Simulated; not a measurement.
**How the enthalpy of formation of Al2Se3 (Cc, No. 9) moves with the method**

No measured value is used here.

```json
[
 {"level (code)": "LDA", "value (eV/atom)": "___"},
 {"level (code)": "PBE", "value (eV/atom)": "-0.845"},
 {"level (code)": "PBEsol", "value (eV/atom)": "-0.803"},
 {"level (code)": "PBE-D3(BJ)", "value (eV/atom)": "-0.802"},
 {"level (code)": "PBE-D4", "value (eV/atom)": "-0.802"}
]
```

Some entries are withheld; supply them.


- LDA, value (eV/atom): -0.821

Each level is taken at its own relaxed cell. The program's density-functional and Hartree–Fock values are scalar-relativistic unless marked +SOC, with PAW data made under PBE.
